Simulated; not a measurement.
Rock-salt PbTe, treated with PBEsol (plane waves, PAW).

Total energies, extrapolated to zero smearing (they compare only within this program, potentials and cutoff):

```json
[
 {"system": "rock-salt PbTe, relaxed", "energy (eV/atom)": "-9328.5957"},
 {"system": "trigonal Te", "energy (eV/atom)": "-6901.5138"},
 {"system": "fcc Pb", "energy (eV/atom)": "-11754.9452"}
]
```

Work out the formation enthalpy per atom.

ΔH_f ≈ ΔE = -9328.5957 − [1 × (-6901.5138) + 1 × (-11754.9452)]/2 = -0.366 eV/atom (0 K, no vibrations). The reference value is -0.366 eV/atom (measured, 298 K, copied from a table, unchecked, not corrected to a static lattice; as tabulated in the CRC Handbook), a difference of 0.000 eV/atom.

Spin–orbit coupling is left out; its size isn't shown.

The PAW data were made under PBE.
